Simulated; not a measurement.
Input (LC-wPBE/def2-TZVPD):

Input:
```yaml
crystal:
  periodic: [false, false, false]
  atoms:
    - {symbol: C, position_ang: [-0.50076219, -0.28146886, 0.18228277]}
    - {symbol: N, position_ang: [0.63541505, 0.21282904, -0.13431407]}
    - {symbol: H, position_ang: [-1.44333219, 0.19900991, -0.15349818]}
basis:
  gaussian:
    orbitals: def2-TZVPD
hamiltonian:
  xc: {name: LC-wPBE}
magnetization: {spin_polarized: true, initial_magnetization: 2}
output: {forces: true}
```

Output:

```
WARN dft: RAYON_NUM_THREADS=1 ignored (pool sized by the plan → 1); use --threads N
Functional definition: LC-wPBE
integrals: 0.01 GiB planned
404 factors; their error is unknown
integrals: 0.04 GiB planned
167 factors; integrals over basis functions are off by at most 3.4e-5 eV
mean field: 0.20 GiB planned
mean field evaluation 1: about -2535.3674 eV, gradient 1.5e1 eV
mean field evaluation 2: about -2535.6503 eV, gradient 1.4e1 eV
mean field evaluation 4: about -2536.5404 eV, gradient 1.2e0 eV
mean field evaluation 8: about -2536.6425 eV, gradient 9.9e-2 eV
mean field evaluation 16: about -2536.6312 eV, gradient 8.8e-4 eV
mean field evaluation 32: about -2536.6312 eV, gradient 2.0e-5 eV
mean field -2536.63122258 eV, -93.2194780393 hartree, gradient 2.0e-5 eV, S^2 2.004012; 1 other end points of the search recorded, 0 dependent functions left out
the calculation of the forces begins
reference -2536.63122258 eV, -93.2194780395 hartree; 8, 6 occupied and 75, 77 virtual orbitals, 404 factors
Total energy: -2536.63122258 eV, -93.2194780395 hartree
Atom 0 at    -0.500762    -0.281469     0.182283 Å, force     0.293885     0.348210    -0.229965 eV/Å
Atom 1 at     0.635415     0.212829    -0.134314 Å, force    -0.388811    -0.228403     0.148157 eV/Å
Atom 2 at    -1.443332     0.199010    -0.153498 Å, force     0.094926    -0.119807     0.081808 eV/Å
Dipole moment:    -0.378375    -0.077246     0.046726 e Å
```
